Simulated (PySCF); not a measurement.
**C4H5P (1H-phosphole) at 3 levels**

Aim: a comparison of 3 runs (MP2/STO-3G, MP2/def2-SVP, MP2/def2-TZVP) of C4H5P (1H-phosphole). 

The calculation is run with PySCF 2.14.0.

## Step 1: The system as given

C4H5P has 10 atoms, charge 0, and is taken as a singlet. As SMILES, `c1cc[pH]c1`. The shape is that of a GFN2-xTB optimisation.

Bond lengths: C1–C2 1.438 Å, C2–C3 1.346 Å, C3–P4 1.804 Å, C1–C5 1.346 Å, P4–C5 1.803 Å, C1–H6 1.079 Å, C2–H7 1.079 Å, C3–H8 1.077 Å, P4–H9 1.396 Å, C5–H10 1.077 Å. Some angles: C1–C2–C3 113.9°, C2–C1–C5 113.9°, C2–C3–P4 111.2°, C3–P4–C5 89.1°, C1–C5–P4 111.2°, C1–C2–H7 121.7°, C3–C2–H7 124.4°, C2–C1–H6 121.7°, C5–C1–H6 124.4°, C2–C3–H8 125.5°.

## Step 2: The energy at MP2/STO-3G (run 1)

File input.py:

```python
from pyscf import gto, scf, mp

molecule = gto.M(
    atom='''
C      0.726060     0.495670    -0.743900
C      0.275850    -0.869500    -0.702650
C     -0.467500    -1.166540     0.379690
P     -0.523620     0.219560     1.532510
C      0.323030     1.235130     0.306120
H      1.311660     0.874550    -1.566850
H      0.506660    -1.566640    -1.493000
H     -0.890530    -2.131610     0.602170
H     -1.819050     0.635600     1.220080
H      0.557440     2.273780     0.465830
''',
    basis='sto-3g',
    max_memory=1860,
    verbose=4,
)

myscf = scf.RHF(molecule)
myscf.conv_tol = 1e-10
myscf.kernel()
if not myscf.converged:
    myscf = myscf.newton().run(myscf.mo_coeff, myscf.mo_occ)

pt = mp.MP2(myscf, frozen=9).run()
e_tot = pt.e_tot
print(f'total energy: {e_tot:.8f} hartree')
```

Command:

```
$ OMP_NUM_THREADS=1 python input.py
```

The program printed:

```text
PySCF version 2.14.0

[INPUT] num. atoms = 10
[INPUT] num. electrons = 44
[INPUT] charge = 0
[INPUT] spin (= nelec alpha-beta = 2S) = 0
[INPUT] symmetry False subgroup None
[INPUT] Mole.unit = angstrom
[INPUT] Symbol           X                Y                Z      unit          X                Y                Z       unit  Magmom
[INPUT]  1 C      0.726060000000   0.495670000000  -0.743900000000 AA    1.372054550002   0.936680548163  -1.405767264064 Bohr   0.0
[INPUT]  2 C      0.275850000000  -0.869500000000  -0.702650000000 AA    0.521280951461  -1.643116865309  -1.327816061426 Bohr   0.0
[INPUT]  3 C     -0.467500000000  -1.166540000000   0.379690000000 AA   -0.883446963234  -2.204441113350   0.717510112236 Bohr   0.0
[INPUT]  4 P     -0.523620000000   0.219560000000   1.532510000000 AA   -0.989498393345   0.414908267910   2.896024183157 Bohr   0.0
[INPUT]  5 C      0.323030000000   1.235130000000   0.306120000000 AA    0.610438230018   2.334057428234   0.578482961252 Bohr   0.0
[INPUT]  6 H      1.311660000000   0.874550000000  -1.566850000000 AA    2.478678168547   1.652659982238  -2.960917378275 Bohr   0.0
[INPUT]  7 H      0.506660000000  -1.566640000000  -1.493000000000 AA    0.957448638272  -2.960520535789  -2.821361103976 Bohr   0.0
[INPUT]  8 H     -0.890530000000  -2.131610000000   0.602170000000 AA   -1.682857805709  -4.028159104384   1.137936380429 Bohr   0.0
[INPUT]  9 H     -1.819050000000   0.635600000000   1.220080000000 AA   -3.437506306890   1.201109924774   2.305617050059 Bohr   0.0
[INPUT] 10 H      0.557440000000   2.273780000000   0.465830000000 AA    1.053408930878   4.296821467514   0.880291120606 Bohr   0.0

nuclear repulsion = 203.243756759399
number of shells = 22
number of NR pGTOs = 102
number of NR cGTOs = 34
basis = sto-3g
ecp = {}

******** <class 'pyscf.scf.hf.RHF'> ********
method = RHF
initial guess = minao
damping factor = 0
level_shift factor = 0
DIIS = <class 'pyscf.scf.diis.CDIIS'>
diis_start_cycle = 1
diis_space = 8
diis_damp = 0
SCF conv_tol = 1e-10
SCF conv_tol_grad = None
SCF max_cycles = 50
direct_scf = True
direct_scf_tol = 1e-13
Set gradient conv threshold to 1e-05
Initial guess from minao.
init E= -490.592528143691
  HOMO = -0.160079193956484  LUMO = 0.0928908987048577  gap/eV = 6.88367
cycle= 1 E= -489.358576531306  delta_E= 1.23  |g|= 0.243  |ddm|= 4.25
  HOMO = -0.239986528329592  LUMO = 0.245718476852192  gap/eV = 13.21671
cycle= 2 E= -489.385832174069  delta_E= -0.0273  |g|= 0.0624  |ddm|= 0.479
  HOMO = -0.25253968366501  LUMO = 0.23992541053694  gap/eV = 13.40066
cycle= 3 E= -489.388073074602  delta_E= -0.00224  |g|= 0.0142  |ddm|= 0.16
  HOMO = -0.250087264042769  LUMO = 0.243212495350109  gap/eV = 13.42337
cycle= 4 E= -489.388177872113  delta_E= -0.000105  |g|= 0.00577  |ddm|= 0.0289
  HOMO = -0.249639539066794  LUMO = 0.244151691969308  gap/eV = 13.43674
cycle= 5 E= -489.388200061415  delta_E= -2.22e-05  |g|= 0.00172  |ddm|= 0.0124
  HOMO = -0.249856428344724  LUMO = 0.244312380471817  gap/eV = 13.44702
cycle= 6 E= -489.388204064018  delta_E= -4e-06  |g|= 0.000249  |ddm|= 0.00782
  HOMO = -0.249891418138735  LUMO = 0.244310550836722  gap/eV = 13.44792
cycle= 7 E= -489.388204141127  delta_E= -7.71e-08  |g|= 6.53e-05  |ddm|= 0.001
  HOMO = -0.24987999888559  LUMO = 0.244319443285485  gap/eV = 13.44785
cycle= 8 E= -489.388204146344  delta_E= -5.22e-09  |g|= 1.66e-05  |ddm|= 0.00024
  HOMO = -0.249883839325861  LUMO = 0.244315739603601  gap/eV = 13.44786
cycle= 9 E= -489.38820414664  delta_E= -2.96e-10  |g|= 4.44e-06  |ddm|= 5.5e-05
  HOMO = -0.249882678440936  LUMO = 0.244316426027722  gap/eV = 13.44784
cycle= 10 E= -489.388204146657  delta_E= -1.69e-11  |g|= 1.53e-06  |ddm|= 1.25e-05
  HOMO = -0.249882804280939  LUMO = 0.244316317729207  gap/eV = 13.44784
Extra cycle  E= -489.388204146658  delta_E= -1.36e-12  |g|= 7.7e-07  |ddm|= 3.01e-06
converged SCF energy = -489.388204146658

******** <class 'pyscf.mp.mp2.RMP2'> ********
nocc = 13, nmo = 25
frozen orbitals 9
E(RMP2) = -489.664344042441  E_corr = -0.27613989578304
E(SCS-RMP2) = -489.677477160083  E_corr = -0.289273013424723
E_corr(same-spin) = -0.048570994055683
E_corr(oppo-spin) = -0.227568901727357
total energy: -489.66434404 hartree
```

Wall time 0.99 s (1 thread of Arm Neoverse V1, shared host); peak memory 0.12 GiB.

## Step 3: A single-point energy at MP2/def2-SVP (run 2)

File job.py:

```python
from pyscf import gto, scf, mp

mol = gto.Mole()
mol.atom = '''
C      0.726060     0.495670    -0.743900
C      0.275850    -0.869500    -0.702650
C     -0.467500    -1.166540     0.379690
P     -0.523620     0.219560     1.532510
C      0.323030     1.235130     0.306120
H      1.311660     0.874550    -1.566850
H      0.506660    -1.566640    -1.493000
H     -0.890530    -2.131610     0.602170
H     -1.819050     0.635600     1.220080
H      0.557440     2.273780     0.465830
'''
mol.verbose = 3
mol.max_memory = 1860
mol.basis = 'def2-svp'
mol.spin = 0
mol.charge = 0
mol.build()

calc0 = scf.RHF(mol)
calc0.conv_tol = 1e-10
calc0.kernel()
if not calc0.converged:
    calc0 = calc0.newton().run(calc0.mo_coeff, calc0.mo_occ)

pt = mp.MP2(calc0, frozen=9).run()
energy = pt.e_tot
print('Final energy', energy)
```

Command:

```
$ OMP_NUM_THREADS=1 python job.py
```

The program printed:

```text
converged SCF energy = -494.854528438627
E(RMP2) = -495.493692263151  E_corr = -0.639163824524096
E(SCS-RMP2) = -495.483640233198  E_corr = -0.629111794571625
Final energy -495.49369226315065
```

Run time: 2.9 s. Hardware: 1 thread of Arm Neoverse V1, shared host; peak memory 0.25 GiB.

## Step 4: A single-point energy at MP2/def2-TZVP (run 3)

File input.py:

```python
from pyscf import gto, mp

mol = gto.Mole()
mol.atom = '''
C      1.372055     0.936681    -1.405767
C      0.521281    -1.643117    -1.327816
C     -0.883447    -2.204441     0.717510
P     -0.989498     0.414908     2.896024
C      0.610438     2.334057     0.578483
H      2.478678     1.652660    -2.960917
H      0.957449    -2.960521    -2.821361
H     -1.682858    -4.028159     1.137936
H     -3.437506     1.201110     2.305617
H      1.053409     4.296821     0.880291
'''
mol.spin = 0
mol.unit = 'bohr'
mol.verbose = 4
mol.basis = 'def2-tzvp'
mol.max_memory = 1860
mol.build()

mf = mol.RHF()
mf.conv_tol = 1e-10
mf.kernel()
if not mf.converged:
    mf = mf.newton().run(mf.mo_coeff, mf.mo_occ)

pt = mp.MP2(mf, frozen=9).run()
etot = pt.e_tot
print(f'total energy: {etot:.8f} hartree')
```

Command:

```
$ OMP_NUM_THREADS=1 python input.py
```

The program printed:

```text
PySCF version 2.14.0

[... 68 lines left out ...]
converged SCF energy = -495.144957383459
[... 1 line left out ...]
******** <class 'pyscf.mp.mp2.RMP2'> ********
nocc = 13, nmo = 182
frozen orbitals 9
E(RMP2) = -495.912603479788  E_corr = -0.767646096328809
E(SCS-RMP2) = -495.903349342514  E_corr = -0.758391959055285
E_corr(same-spin) = -0.187826949853021
E_corr(oppo-spin) = -0.579819146475787
total energy: -495.91260348 hartree
```

Wall time 27 s (1 thread of Arm Neoverse V1, shared host); peak memory 1.7 GiB.

## Step 5: All runs side by side

| run | level | energy (Eh) | dipole moment (D) of the reference | HOMO energy (eV) | LUMO energy (eV) | wall time |
| --- | --- | --- | --- | --- | --- | --- |
| 1 | MP2/STO-3G | -489.664344 | 0.40 | -6.80 | 6.65 | 0.99 s |
| 2 | MP2/def2-SVP | -495.493692 | 1.00 | -8.87 | 2.57 | 2.9 s |
| 3 | MP2/def2-TZVP | -495.912603 | 1.13 | -8.82 | 2.36 | 27 s |

## Step 6: Results

| quantity | value |
| --- | --- |
| run 3: total energy | -495.91260 Eh |
| run 3: dipole moment (Hartree–Fock density) | 1.13 D |
| run 3: HOMO energy (Hartree–Fock orbitals) | -8.82 eV |
| run 3: LUMO energy (Hartree–Fock orbitals) | 2.36 eV |
| run 3: HOMO–LUMO gap (Hartree–Fock orbitals) | 11.18 eV |
| run 3: correlation energy (9 core orbitals frozen) | -767.6 mEh |

**Reading.** In run 1 the basis is minimal, so the values are rough. All runs together took 31 s, the longest 27 s.
